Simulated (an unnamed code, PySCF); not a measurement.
Molecule: 1,1-difluoroethane, C₂H₄F₂, charge 0, multiplicity 1. 
Coordinates optimised at B3LYP-D3(BJ)/def2-TZVP (unnamed code):
```
C
F 1 1.3715
F 1 1.3715 2 106.89
H 1 1.0926 2 107.35 3 114.92
C 1 1.5017 4 114.35 3 122.69
H 5 1.0898 1 109.82 4 -59.97
H 5 1.0898 6 109.06 1 -120.39
H 5 1.0899 6 109.32 7 -119.48
```
Charge 0, spin multiplicity 1.


Property: enthalpy of formation at 298 K (from the atomisation energy, B3LYP-D3(BJ)/def2-TZVP harmonic zero-point and thermal terms from PySCF, and the atoms' enthalpies of formation in the G2/97 table; no spin-orbit terms, and no core term in the frozen-core levels), in kcal/mol. Valence correlation only, unless marked. UHF or UKS for open shells. No spin-orbit coupling. No relativistic terms. The coupled-cluster limit lacks core correlation, which all-electron functionals hold. CBS(X,Y): correlation extrapolated as X^-3; Hartree-Fock from the larger set (for Q and 5 zeta extrapolated as (X+1)exp(-9√X)).

Measured: -118.8 kcal/mol (CRC Handbook, as tabulated in the package chemicals); it holds spin-orbit and relativistic effects, which these rows lack, and core correlation, which the frozen-core levels lack. This is an older compilation, not checked against later work.

| level | program | enthalpy of formation at 298 K (kcal/mol) | error against measurement |
|---|---|---|---|
| HF/6-31G* | unnamed code | 79.3 | 198.1 |
| HF/aug-cc-pVDZ | unnamed code | 86.1 | 204.9 |
| r2SCAN/def2-TZVPD | unnamed code | -121.9 | -3.1 |
| B3LYP-D3(BJ)/def2-TZVPD | unnamed code + dftd3 | -119.0 | -0.2 |
| B3LYP-D4/def2-TZVPD | unnamed code + dftd4 | -118.5 | 0.3 |
| BHLYP-D3(BJ)/def2-TZVPD | unnamed code + dftd3 | -93.3 | 25.5 |
| r2SCAN0-D4/def2-TZVPD | unnamed code + dftd4 | -108.3 | 10.5 |
| LC-wPBE-D4/def2-TZVPD | unnamed code + dftd4 | -124.7 | -5.9 |
| B2PLYP-D4/def2-TZVPD | unnamed code + dftd4 | -113.4 | 5.4 |
| RPA@PBE/cc-pVTZ | unnamed code | -64.1 | 54.7 |
| MP2/STO-3G | unnamed code | -64.9 | 53.9 |
| MP2/6-31G | unnamed code | -10.7 | 108.1 |
| MP2/6-31G* | unnamed code | -78.6 | 40.2 |
| MP2/cc-pVQZ | unnamed code | -129.5 | -10.7 |
| MP2/cc-pV5Z | unnamed code | -133.3 | -14.5 |
| MP2/CBS(cc-pVQZ,cc-pV5Z) | unnamed code | -137.1 | -18.3 |
| RI-MP2/aug-cc-pVTZ | unnamed code | -123.4 | -4.6 |
| RI-MP2/CBS(cc-pVTZ,cc-pVQZ) | unnamed code | -136.8 | -18.0 |
| SCS-MP2/cc-pV5Z | unnamed code | -126.8 | -8.0 |
| CCSD/cc-pVTZ | unnamed code | -92.1 | 26.7 |
| CCSD(T)/CBS(cc-pVQZ,cc-pV5Z) | unnamed code | -119.8 | -1.0 |
